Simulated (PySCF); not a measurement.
These are PBE-D3(BJ)/def2-TZVP // B3LYP-D3(BJ)/def2-TZVP (PySCF) values and carry that method's errors. All species are isolated molecules in the gas phase. 

Reference species (SMILES): `FC(F)F` (neutral, multiplicity 1).

| Item | Value |
|---|---|
| dipole moment | 1.47 D |

Changed species: `FC(F)(F)F` (whole molecule; the reference has whole molecule).

Q: Predict the effect on the dipole moment.

A: the dipole moment falls by 1.47 D, to 0.00 D.
